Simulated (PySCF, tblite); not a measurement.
# CH3Cl: changes of charge, part 3 of 4

tblite 0.8.0 and PySCF 2.14.0. Atoms count from 0.

## 27. Single point (CH₃Cl+ (doublet), C[Cl+]): r2SCAN-D3(BJ)/cc-pVDZ

Geometry: PBE0-D3(BJ)/def2-SVP.

The job: settings as JSON, then the geometry in Å.

```
{"job": {"kind": "sp", "xc": "r2SCAN", "basis": "cc-pVDZ", "d3": "d3bj", "grid": 3}, "charge": 1, "multiplicity": 2}
C     -0.123347    -0.050332    -0.024170
Cl     1.498801     0.407677    -0.379170
H     -0.414879    -0.915517    -0.647816
H     -0.056462    -0.451875     1.031355
H     -0.785644     0.828899    -0.019992
```

Standard output:

```text
final grid: 62424 points
cycle   1  E = -499.5664422458  dE =  3.713e-02  |g| = 3.374e-01  |ddm| = 1.426e+00
cycle   2  E = -499.4629528207  dE =  1.035e-01  |g| = 5.324e-01  |ddm| = 1.866e+00
cycle   3  E = -499.6423930596  dE = -1.794e-01  |g| = 7.466e-02  |ddm| = 1.050e+00
cycle   4  E = -499.6448702404  dE = -2.477e-03  |g| = 3.309e-02  |ddm| = 1.796e-01
cycle   5  E = -499.6454815779  dE = -6.113e-04  |g| = 4.388e-03  |ddm| = 4.978e-02
cycle   6  E = -499.6454929630  dE = -1.139e-05  |g| = 1.426e-03  |ddm| = 8.930e-03
cycle   7  E = -499.6454943530  dE = -1.390e-06  |g| = 2.879e-04  |ddm| = 3.502e-03
cycle   8  E = -499.6454944201  dE = -6.713e-08  |g| = 1.020e-04  |ddm| = 9.788e-04
cycle   9  E = -499.6454944341  dE = -1.396e-08  |g| = 4.413e-05  |ddm| = 6.118e-04
cycle  10  E = -499.6454944401  dE = -6.004e-09  |g| = 2.364e-05  |ddm| = 5.373e-04
converged SCF energy = -499.6454944401
```

It took 3.4 s on 1 thread of Intel Xeon Platinum 8488C, shared host.

## 28. Changes of charge: r2SCAN-D3(BJ)/cc-pVDZ

This step combines the energies above: geometries from PBE0-D3(BJ)/def2-SVP, zero-point and thermal terms from PBE0-D3(BJ)/def2-SVP.

The job: settings as JSON, then the geometry in Å.

```
{"job": {"kind": "rx", "dirs": [1], "geom": {"xc": "PBE0", "basis": "def2-SVP", "d3": "d3bj", "grid": 1}, "hess": 1, "level": {"xc": "r2SCAN", "basis": "cc-pVDZ", "d3": "d3bj", "grid": 3}}, "charge": 0, "multiplicity": 1}
C     -0.135067    -0.007836    -0.010637
Cl     1.635993     0.107458     0.036092
H     -0.431346    -0.657895    -0.843278
H     -0.492714    -0.430156     0.936672
H     -0.556491     0.995002    -0.153420
```

Output (the driver's rows laid out field by field):

```text
ionisation and electron attachment, r2SCAN-D3(BJ)/cc-pVDZ // PBE0-D3(BJ)/def2-SVP

row 1
  change                  oxidation
  charge                  1
  multiplicity            2
  vertical_ev             11.2136
  vertical_s2             0.754
  formula                 CH3Cl
  smiles                  C[Cl+]
  kept                    yes
  pieces                  1
  point_group             Cs
  faults                  imaginary_mode
  adiabatic_electronic_ev 11.1205
  adiabatic_ev            10.9826
  free_energy_ev          10.9213
  s2                      0.753
  bonds_moved             0 1 1.775 1.723; 0 3 1.097 1.131; 0 2 1.097 1.106
  spin_on                 1 Cl 0.78; 3 H 0.106
  charge_moved            1 Cl 0.691; 3 H 0.125; 2 H 0.093; 4 H 0.085
  vertical_back_ev        10.9725
  relaxation_parent_ev    0.148
  relaxation_ion_ev       0.0931
  reorganisation_ev       0.2411
```

It took 18 s on 1 thread of Intel Xeon Platinum 8488C, shared host.

Energy taken up on oxidation, or given off on reduction (eV; adiabatic with zero-point energy):

| change | product | vertical | adiabatic | free energy | reorganisation | ⟨S²⟩ |
| --- | --- | --- | --- | --- | --- | --- |
| oxidation (multiplicity 2) | C[Cl+] | 11.21 | 10.98 | 10.92 | 0.24 | 0.75 |

On oxidation to multiplicity 2 charge changes most on Cl1 (+0.69 e), H3 (+0.12 e), H2 (+0.09 e); the spin sits on Cl1 (0.78), H3 (0.11); the bond C0–Cl1 goes from 1.775 to 1.723 Å.

The driver flags rows whose values are rough: an imaginary mode (oxidation).

## 29. Single point (CH₃Cl): B3LYP/ma-def2-TZVP

Geometry: PBE0-D3(BJ)/def2-SVP.

The job: settings as JSON, then the geometry in Å.

```
{"job": {"kind": "sp", "xc": "B3LYP", "basis": "ma-def2-TZVP", "grid": 3, "scf": {"conv": 1e-10, "max_cycle": 100}}, "charge": 0, "multiplicity": 1}
C     -0.135067    -0.007836    -0.010637
Cl     1.635993     0.107458     0.036092
H     -0.431346    -0.657895    -0.843278
H     -0.492714    -0.430156     0.936672
H     -0.556491     0.995002    -0.153420
```

Standard output:

```text
final grid: 62424 points
cycle   1  E = -500.1481905066  dE = -3.028e-02  |g| = 1.833e-01  |ddm| = 1.368e+00
cycle   2  E = -500.1516085572  dE = -3.418e-03  |g| = 1.635e-01  |ddm| = 3.697e-01
cycle   3  E = -500.1581899928  dE = -6.581e-03  |g| = 2.303e-02  |ddm| = 1.714e-01
cycle   4  E = -500.1582377998  dE = -4.781e-05  |g| = 9.493e-03  |ddm| = 1.612e-02
cycle   5  E = -500.1582563947  dE = -1.859e-05  |g| = 3.052e-03  |ddm| = 6.937e-03
cycle   6  E = -500.1582586357  dE = -2.241e-06  |g| = 7.466e-04  |ddm| = 2.126e-03
cycle   7  E = -500.1582587717  dE = -1.360e-07  |g| = 4.097e-05  |ddm| = 5.215e-04
cycle   8  E = -500.1582587720  dE = -3.826e-10  |g| = 5.514e-06  |ddm| = 3.360e-05
cycle   9  E = -500.1582587720  dE = -5.230e-12  |g| = 8.516e-07  |ddm| = 5.817e-06
converged SCF energy = -500.1582587720
```

It took 2 s on 1 thread of Intel Xeon Platinum 8488C, shared host.

## 30. Single point (CH₃Cl+ (doublet)): B3LYP/ma-def2-TZVP

Geometry: PBE0-D3(BJ)/def2-SVP, that of another charge or spin state.

The job: settings as JSON, then the geometry in Å.

```
{"job": {"kind": "sp", "xc": "B3LYP", "basis": "ma-def2-TZVP", "grid": 3, "scf": {"conv": 1e-10, "max_cycle": 100}}, "charge": 1, "multiplicity": 2}
C     -0.135067    -0.007836    -0.010637
Cl     1.635993     0.107458     0.036092
H     -0.431346    -0.657895    -0.843278
H     -0.492714    -0.430156     0.936672
H     -0.556491     0.995002    -0.153420
```

Standard output:

```text
final grid: 62424 points
cycle   1  E = -499.7225025131  dE =  3.954e-01  |g| = 1.956e-01  |ddm| = 1.041e+00
cycle   2  E = -499.7285279249  dE = -6.025e-03  |g| = 1.817e-01  |ddm| = 3.098e-01
cycle   3  E = -499.7427593086  dE = -1.423e-02  |g| = 4.828e-02  |ddm| = 1.645e-01
cycle   4  E = -499.7437862135  dE = -1.027e-03  |g| = 2.368e-02  |ddm| = 4.348e-02
cycle   5  E = -499.7441100932  dE = -3.239e-04  |g| = 3.346e-03  |ddm| = 1.586e-02
cycle   6  E = -499.7441208375  dE = -1.074e-05  |g| = 1.845e-03  |ddm| = 4.563e-03
cycle   7  E = -499.7441232247  dE = -2.387e-06  |g| = 4.125e-04  |ddm| = 1.716e-03
cycle   8  E = -499.7441233768  dE = -1.520e-07  |g| = 1.168e-04  |ddm| = 5.746e-04
cycle   9  E = -499.7441233885  dE = -1.178e-08  |g| = 3.428e-05  |ddm| = 1.457e-04
cycle  10  E = -499.7441233928  dE = -4.248e-09  |g| = 2.394e-05  |ddm| = 1.228e-04
cycle  11  E = -499.7441233955  dE = -2.766e-09  |g| = 2.181e-05  |ddm| = 8.665e-05
cycle  12  E = -499.7441233989  dE = -3.392e-09  |g| = 2.150e-05  |ddm| = 1.076e-04
cycle  13  E = -499.7441234042  dE = -5.266e-09  |g| = 2.156e-05  |ddm| = 1.676e-04
cycle  14  E = -499.7441234038  dE =  3.764e-10  |g| = 2.157e-05  |ddm| = 1.204e-05
cycle  15  E = -499.7441234031  dE =  7.710e-10  |g| = 2.156e-05  |ddm| = 2.455e-05
cycle  16  E = -499.7441234026  dE =  4.360e-10  |g| = 2.158e-05  |ddm| = 1.375e-05
cycle  17  E = -499.7441234013  dE =  1.276e-09  |g| = 2.156e-05  |ddm| = 4.074e-05
cycle  18  E = -499.7441233984  dE =  2.925e-09  |g| = 2.156e-05  |ddm| = 9.296e-05
cycle  19  E = -499.7441233922  dE =  6.254e-09  |g| = 2.156e-05  |ddm| = 1.989e-04
cycle  20  E = -499.7441234187  dE = -2.657e-08  |g| = 2.157e-05  |ddm| = 8.450e-04
cycle  21  E = -499.7441233638  dE =  5.491e-08  |g| = 2.149e-05  |ddm| = 1.747e-03
cycle  22  E = -499.7441231248  dE =  2.390e-07  |g| = 2.568e-05  |ddm| = 7.626e-03
cycle  23  E = -499.7441231256  dE = -7.011e-10  |g| = 2.564e-05  |ddm| = 2.247e-05
cycle  24  E = -499.7441231271  dE = -1.516e-09  |g| = 2.556e-05  |ddm| = 4.839e-05
cycle  25  E = -499.7441231391  dE = -1.201e-08  |g| = 2.499e-05  |ddm| = 3.842e-04
cycle  26  E = -499.7441230771  dE =  6.196e-08  |g| = 2.910e-05  |ddm| = 1.981e-03
cycle  27  E = -499.7441229774  dE =  9.972e-08  |g| = 3.911e-05  |ddm| = 3.192e-03
cycle  28  E = -499.7441228089  dE =  1.685e-07  |g| = 7.165e-05  |ddm| = 5.373e-03
cycle  29  E = -499.7441230206  dE = -2.117e-07  |g| = 2.627e-05  |ddm| = 6.745e-03
cycle  30  E = -499.7441229288  dE =  9.182e-08  |g| = 2.889e-05  |ddm| = 2.955e-03
cycle  31  E = -499.7441218390  dE =  1.090e-06  |g| = 3.075e-04  |ddm| = 3.434e-02
cycle  32  E = -499.7441223378  dE = -4.988e-07  |g| = 1.913e-04  |ddm| = 1.573e-02
cycle  33  E = -499.7441222917  dE =  4.612e-08  |g| = 2.937e-04  |ddm| = 4.658e-04
cycle  34  E = -499.7441227229  dE = -4.312e-07  |g| = 2.167e-04  |ddm| = 1.337e-02
cycle  35  E = -499.7441232549  dE = -5.320e-07  |g| = 1.894e-04  |ddm| = 1.689e-02
cycle  36  E = -499.7441237959  dE = -5.411e-07  |g| = 2.109e-04  |ddm| = 1.737e-02
cycle  37  E = -499.7441237666  dE =  2.928e-08  |g| = 1.892e-04  |ddm| = 1.108e-03
cycle  38  E = -499.7441239457  dE = -1.791e-07  |g| = 1.376e-04  |ddm| = 5.334e-03
cycle  39  E = -499.7441243132  dE = -3.674e-07  |g| = 2.432e-04  |ddm| = 1.256e-02
cycle  40  E = -499.7441245703  dE = -2.571e-07  |g| = 3.550e-04  |ddm| = 9.726e-03
cycle  41  E = -499.7441240796  dE =  4.907e-07  |g| = 5.739e-04  |ddm| = 1.152e-02
cycle  42  E = -499.7441214470  dE =  2.633e-06  |g| = 1.749e-04  |ddm| = 9.330e-02
cycle  43  E = -499.7441216765  dE = -2.295e-07  |g| = 1.858e-03  |ddm| = 8.204e-02
cycle  44  E = -499.7441204360  dE =  1.241e-06  |g| = 2.096e-04  |ddm| = 1.232e-01
cycle  45  E = -499.7441184881  dE =  1.948e-06  |g| = 2.068e-03  |ddm| = 3.514e-02
cycle  46  E = -499.7441199271  dE = -1.439e-06  |g| = 2.493e-04  |ddm| = 6.163e-02
cycle  47  E = -499.7439945959  dE =  1.253e-04  |g| = 1.385e-02  |ddm| = 1.433e-01
cycle  48  E = -499.7440339701  dE = -3.937e-05  |g| = 1.144e-02  |ddm| = 1.862e-02
cycle  49  E = -499.7439950396  dE =  3.893e-05  |g| = 1.382e-02  |ddm| = 1.971e-02
cycle  50  E = -499.7441201352  dE = -1.251e-04  |g| = 5.877e-04  |ddm| = 1.655e-01
cycle  51  E = -499.7441198456  dE =  2.896e-07  |g| = 6.745e-04  |ddm| = 1.133e-02
cycle  52  E = -499.7441200828  dE = -2.371e-07  |g| = 4.372e-05  |ddm| = 3.411e-03
cycle  53  E = -499.7441198332  dE =  2.496e-07  |g| = 1.331e-04  |ddm| = 1.471e-02
cycle  54  E = -499.7441197476  dE =  8.561e-08  |g| = 5.513e-05  |ddm| = 6.679e-03
cycle  55  E = -499.7441188153  dE =  9.323e-07  |g| = 8.569e-04  |ddm| = 5.761e-02
cycle  56  E = -499.7441187678  dE =  4.748e-08  |g| = 8.952e-04  |ddm| = 1.922e-03
cycle  57  E = -499.7441188256  dE = -5.782e-08  |g| = 8.439e-04  |ddm| = 2.381e-04
cycle  58  E = -499.7441189087  dE = -8.309e-08  |g| = 7.927e-04  |ddm| = 1.046e-02
cycle  59  E = -499.7441185208  dE =  3.879e-07  |g| = 1.082e-03  |ddm| = 1.376e-02
cycle  60  E = -499.7441193428  dE = -8.220e-07  |g| = 7.150e-05  |ddm| = 1.979e-02
cycle  61  E = -499.7441192298  dE =  1.130e-07  |g| = 2.938e-04  |ddm| = 2.203e-02
cycle  62  E = -499.7441192805  dE = -5.069e-08  |g| = 9.851e-05  |ddm| = 8.821e-04
cycle  63  E = -499.7441192884  dE = -7.902e-09  |g| = 4.705e-06  |ddm| = 1.817e-03
cycle  64  E = -499.7441192857  dE =  2.752e-09  |g| = 1.687e-05  |ddm| = 4.123e-03
cycle  65  E = -499.7441192857  dE = -2.160e-11  |g| = 8.476e-06  |ddm| = 1.268e-03
converged SCF energy = -499.7441192857
```

Run time: 19 s. Hardware: 1 thread of Intel Xeon Platinum 8488C, shared host.

## 31. Single point (CH3Cl): B3LYP/ma-def2-TZVP

Geometry: PBE0-D3(BJ)/def2-SVP, that of another charge or spin state.

The job: settings as JSON, then the geometry in Å.

```
{"job": {"kind": "sp", "xc": "B3LYP", "basis": "ma-def2-TZVP", "grid": 3, "scf": {"conv": 1e-10, "max_cycle": 100}}, "charge": 0, "multiplicity": 1}
C     -0.123347    -0.050332    -0.024170
Cl     1.498801     0.407677    -0.379170
H     -0.414879    -0.915517    -0.647816
H     -0.056462    -0.451875     1.031355
H     -0.785644     0.828899    -0.019992
```

Standard output:

```text
final grid: 62424 points
cycle   1  E = -500.1422005115  dE =  1.206e-02  |g| = 1.832e-01  |ddm| = 1.379e+00
cycle   2  E = -500.1455637553  dE = -3.363e-03  |g| = 1.655e-01  |ddm| = 3.799e-01
cycle   3  E = -500.1523061535  dE = -6.742e-03  |g| = 1.929e-02  |ddm| = 1.719e-01
cycle   4  E = -500.1523414986  dE = -3.535e-05  |g| = 5.224e-03  |ddm| = 1.187e-02
cycle   5  E = -500.1523467821  dE = -5.283e-06  |g| = 1.453e-03  |ddm| = 4.020e-03
cycle   6  E = -500.1523471751  dE = -3.930e-07  |g| = 6.815e-04  |ddm| = 1.255e-03
cycle   7  E = -500.1523472894  dE = -1.143e-07  |g| = 3.947e-05  |ddm| = 4.109e-04
cycle   8  E = -500.1523472898  dE = -3.783e-10  |g| = 5.869e-06  |ddm| = 3.464e-05
cycle   9  E = -500.1523472898  dE = -1.228e-11  |g| = 1.203e-06  |ddm| = 6.201e-06
converged SCF energy = -500.1523472898
```

Run time: 2 s. Hardware: 1 thread of Intel Xeon Platinum 8488C, shared host.

## 32. Single point (CH₃Cl+ (doublet), C[Cl+]): B3LYP/ma-def2-TZVP

Geometry: PBE0-D3(BJ)/def2-SVP.

The job: settings as JSON, then the geometry in Å.

```
{"job": {"kind": "sp", "xc": "B3LYP", "basis": "ma-def2-TZVP", "grid": 3, "scf": {"conv": 1e-10, "max_cycle": 100}}, "charge": 1, "multiplicity": 2}
C     -0.123347    -0.050332    -0.024170
Cl     1.498801     0.407677    -0.379170
H     -0.414879    -0.915517    -0.647816
H     -0.056462    -0.451875     1.031355
H     -0.785644     0.828899    -0.019992
```

Standard output:

```text
final grid: 62424 points
cycle   1  E = -499.7277545954  dE =  4.265e-01  |g| = 1.774e-01  |ddm| = 1.037e+00
cycle   2  E = -499.7374982884  dE = -9.744e-03  |g| = 1.427e-01  |ddm| = 2.734e-01
cycle   3  E = -499.7460386916  dE = -8.540e-03  |g| = 2.598e-02  |ddm| = 1.231e-01
cycle   4  E = -499.7461885081  dE = -1.498e-04  |g| = 2.061e-02  |ddm| = 3.238e-02
cycle   5  E = -499.7464412877  dE = -2.528e-04  |g| = 5.687e-03  |ddm| = 1.601e-02
cycle   6  E = -499.7464590046  dE = -1.772e-05  |g| = 1.876e-03  |ddm| = 4.501e-03
cycle   7  E = -499.7464613552  dE = -2.351e-06  |g| = 5.238e-04  |ddm| = 1.727e-03
cycle   8  E = -499.7464615510  dE = -1.959e-07  |g| = 1.734e-04  |ddm| = 5.852e-04
cycle   9  E = -499.7464615713  dE = -2.023e-08  |g| = 2.686e-05  |ddm| = 1.689e-04
cycle  10  E = -499.7464615725  dE = -1.192e-09  |g| = 1.307e-05  |ddm| = 6.000e-05
cycle  11  E = -499.7464615729  dE = -4.496e-10  |g| = 8.089e-06  |ddm| = 3.566e-05
cycle  12  E = -499.7464615733  dE = -4.228e-10  |g| = 6.808e-06  |ddm| = 4.063e-05
cycle  13  E = -499.7464615739  dE = -5.558e-10  |g| = 5.715e-06  |ddm| = 6.145e-05
cycle  14  E = -499.7464615750  dE = -1.122e-09  |g| = 2.659e-06  |ddm| = 1.942e-04
cycle  15  E = -499.7464615752  dE = -2.148e-10  |g| = 9.700e-07  |ddm| = 1.091e-04
cycle  16  E = -499.7464615752  dE = -1.398e-11  |g| = 2.127e-07  |ddm| = 2.143e-05
converged SCF energy = -499.7464615752
```

Wall time 5 s (1 thread of Intel Xeon Platinum 8488C, shared host).

## 33. Single point (CH₃Cl): B3LYP/ma-def2-TZVP in dichloromethane

Geometry: PBE0-D3(BJ)/def2-SVP.

The job: settings as JSON, then the geometry in Å.

```
{"job": {"kind": "sp", "xc": "B3LYP", "basis": "ma-def2-TZVP", "grid": 3, "solvent": "dichloromethane", "scf": {"conv": 1e-10, "max_cycle": 100}}, "charge": 0, "multiplicity": 1}
C     -0.135067    -0.007836    -0.010637
Cl     1.635993     0.107458     0.036092
H     -0.431346    -0.657895    -0.843278
H     -0.492714    -0.430156     0.936672
H     -0.556491     0.995002    -0.153420
```

Standard output:

```text
final grid: 62424 points
cycle   1  E = -500.1532817728  dE = -3.522e-02  |g| = 1.745e-01  |ddm| = 1.367e+00
cycle   2  E = -500.1567971555  dE = -3.515e-03  |g| = 1.463e-01  |ddm| = 3.266e-01
cycle   3  E = -500.1617258112  dE = -4.929e-03  |g| = 2.016e-02  |ddm| = 1.435e-01
cycle   4  E = -500.1617713239  dE = -4.551e-05  |g| = 4.630e-03  |ddm| = 1.274e-02
cycle   5  E = -500.1617758721  dE = -4.548e-06  |g| = 9.686e-04  |ddm| = 3.558e-03
cycle   6  E = -500.1617760948  dE = -2.227e-07  |g| = 1.400e-04  |ddm| = 7.728e-04
cycle   7  E = -500.1617760980  dE = -3.242e-09  |g| = 8.426e-05  |ddm| = 1.347e-04
cycle   8  E = -500.1617760998  dE = -1.708e-09  |g| = 3.343e-06  |ddm| = 4.844e-05
cycle   9  E = -500.1617760997  dE =  1.933e-12  |g| = 5.182e-07  |ddm| = 3.829e-06
converged SCF energy = -500.1617760997
```

Wall time 1.7 s (1 thread of Intel Xeon Platinum 8488C, shared host).

## 34. Single point (CH3Cl+ (doublet), C[Cl+]): B3LYP/ma-def2-TZVP in dichloromethane

Geometry: PBE0-D3(BJ)/def2-SVP.

The job: settings as JSON, then the geometry in Å.

```
{"job": {"kind": "sp", "xc": "B3LYP", "basis": "ma-def2-TZVP", "grid": 3, "solvent": "dichloromethane", "scf": {"conv": 1e-10, "max_cycle": 100}}, "charge": 1, "multiplicity": 2}
C     -0.123347    -0.050332    -0.024170
Cl     1.498801     0.407677    -0.379170
H     -0.414879    -0.915517    -0.647816
H     -0.056462    -0.451875     1.031355
H     -0.785644     0.828899    -0.019992
```

Standard output:

```text
final grid: 62424 points
cycle   1  E = -499.8279754159  dE =  3.264e-01  |g| = 1.702e-01  |ddm| = 1.036e+00
cycle   2  E = -499.8362675147  dE = -8.292e-03  |g| = 1.371e-01  |ddm| = 2.610e-01
cycle   3  E = -499.8440861391  dE = -7.819e-03  |g| = 2.552e-02  |ddm| = 1.219e-01
cycle   4  E = -499.8442563459  dE = -1.702e-04  |g| = 1.836e-02  |ddm| = 2.764e-02
cycle   5  E = -499.8444504441  dE = -1.941e-04  |g| = 4.720e-03  |ddm| = 1.355e-02
cycle   6  E = -499.8444656327  dE = -1.519e-05  |g| = 1.484e-03  |ddm| = 4.604e-03
cycle   7  E = -499.8444673068  dE = -1.674e-06  |g| = 3.985e-04  |ddm| = 1.563e-03
cycle   8  E = -499.8444674609  dE = -1.541e-07  |g| = 9.341e-05  |ddm| = 5.907e-04
cycle   9  E = -499.8444674680  dE = -7.073e-09  |g| = 2.729e-05  |ddm| = 1.136e-04
cycle  10  E = -499.8444674691  dE = -1.106e-09  |g| = 1.071e-05  |ddm| = 5.400e-05
cycle  11  E = -499.8444674697  dE = -5.465e-10  |g| = 8.085e-06  |ddm| = 4.355e-05
cycle  12  E = -499.8444674702  dE = -5.390e-10  |g| = 6.897e-06  |ddm| = 4.857e-05
cycle  13  E = -499.8444674711  dE = -8.481e-10  |g| = 5.602e-06  |ddm| = 9.432e-05
cycle  14  E = -499.8444674720  dE = -9.977e-10  |g| = 2.344e-06  |ddm| = 1.841e-04
cycle  15  E = -499.8444674722  dE = -1.767e-10  |g| = 6.456e-07  |ddm| = 1.073e-04
cycle  16  E = -499.8444674722  dE = -3.070e-12  |g| = 3.193e-07  |ddm| = 5.688e-06
converged SCF energy = -499.8444674722
```

Wall time 4.4 s (1 thread of Intel Xeon Platinum 8488C, shared host).

## 35. Changes of charge: B3LYP/ma-def2-TZVP

This step combines the energies above: geometries from PBE0-D3(BJ)/def2-SVP, zero-point and thermal terms from PBE0-D3(BJ)/def2-SVP.

The job: settings as JSON, then the geometry in Å.

```
{"job": {"kind": "rx", "dirs": [1], "geom": {"xc": "PBE0", "basis": "def2-SVP", "d3": "d3bj", "grid": 1}, "hess": 1, "level": {"xc": "B3LYP", "basis": "ma-def2-TZVP", "grid": 3, "scf": {"conv": 1e-10, "max_cycle": 100}, "solvents": ["dichloromethane"]}}, "charge": 0, "multiplicity": 1}
C     -0.135067    -0.007836    -0.010637
Cl     1.635993     0.107458     0.036092
H     -0.431346    -0.657895    -0.843278
H     -0.492714    -0.430156     0.936672
H     -0.556491     0.995002    -0.153420
```

Output (the driver's rows laid out field by field):

```text
ionisation and electron attachment, B3LYP/ma-def2-TZVP // PBE0-D3(BJ)/def2-SVP

row 1
  change                  oxidation
  charge                  1
  multiplicity            2
  vertical_ev             11.2693
  vertical_s2             0.754
  formula                 CH3Cl
  smiles                  C[Cl+]
  kept                    yes
  pieces                  1
  point_group             Cs
  faults                  imaginary_mode
  adiabatic_electronic_ev 11.2056
  adiabatic_ev            11.0677
  free_energy_ev          11.0064
  s2                      0.754
  bonds_moved             0 1 1.775 1.723; 0 3 1.097 1.131; 0 2 1.097 1.106
  spin_on                 1 Cl 0.799; 3 H 0.096
  charge_moved            1 Cl 0.713; 3 H 0.117; 2 H 0.089; 4 H 0.082
  vertical_back_ev        11.0447
  relaxation_parent_ev    0.1609
  relaxation_ion_ev       0.0637
  reorganisation_ev       0.2246
  solution                solvent dichloromethane, absolute_potential_v 8.4353, solvation_parent_kj -9.23, solvation_ion_kj -257.31
```

Wall time 35 s (1 thread of Intel Xeon Platinum 8488C, shared host).

Energy taken up on oxidation, or given off on reduction (eV; adiabatic with zero-point energy):

| change | product | vertical | adiabatic | free energy | reorganisation | ⟨S²⟩ |
| --- | --- | --- | --- | --- | --- | --- |
| oxidation (multiplicity 2) | C[Cl+] | 11.27 | 11.07 | 11.01 | 0.22 | 0.75 |

On oxidation to multiplicity 2 charge changes most on Cl1 (+0.71 e), H3 (+0.12 e), H2 (+0.09 e); the spin sits on Cl1 (0.80), H3 (0.10); the bond C0–Cl1 goes from 1.775 to 1.723 Å; the absolute potential is 8.44 V in dichloromethane.

The driver flags rows whose values are rough: an imaginary mode (oxidation).

## 36. Single point (CH3Cl): wB97X-D3(BJ)/def2-SVP

Geometry: PBE0-D3(BJ)/def2-SVP.

The job: settings as JSON, then the geometry in Å.

```
{"job": {"kind": "sp", "xc": "wB97X", "basis": "def2-SVP", "d3": "d3bj", "grid": 2}, "charge": 0, "multiplicity": 1}
C     -0.135067    -0.007836    -0.010637
Cl     1.635993     0.107458     0.036092
H     -0.431346    -0.657895    -0.843278
H     -0.492714    -0.430156     0.936672
H     -0.556491     0.995002    -0.153420
```

Standard output:

```text
coarse grid: 4576 points
cycle   1  E = -499.8896616907  dE = -1.766e-02  |g| = 2.682e-01  |ddm| = 1.930e+00
cycle   2  E = -499.9014236222  dE = -1.176e-02  |g| = 2.119e-01  |ddm| = 4.978e-01
cycle   3  E = -499.9123795478  dE = -1.096e-02  |g| = 1.584e-02  |ddm| = 1.931e-01
cycle   4  E = -499.9124750162  dE = -9.547e-05  |g| = 5.473e-03  |ddm| = 2.333e-02
cycle   5  E = -499.9124859598  dE = -1.094e-05  |g| = 9.555e-04  |ddm| = 8.800e-03
cycle   6  E = -499.9124865266  dE = -5.668e-07  |g| = 2.370e-04  |ddm| = 2.547e-03
final grid: 39072 points
cycle   7  E = -499.9620626750  dE = -6.056e-06  |g| = 1.863e-03  |ddm| = 8.313e-03
cycle   8  E = -499.9620632869  dE = -6.119e-07  |g| = 8.540e-04  |ddm| = 3.240e-03
cycle   9  E = -499.9620634458  dE = -1.589e-07  |g| = 8.122e-05  |ddm| = 9.557e-04
cycle  10  E = -499.9620634473  dE = -1.514e-09  |g| = 3.396e-05  |ddm| = 9.941e-05
converged SCF energy = -499.9620634473
```

It took 0.49 s on 1 thread of Intel Xeon Platinum 8488C, shared host.

Energy -499.962063 Eh. This run belongs to a set with a faulty input, which the set's summary names.

(Continued in part 4 of 4.)
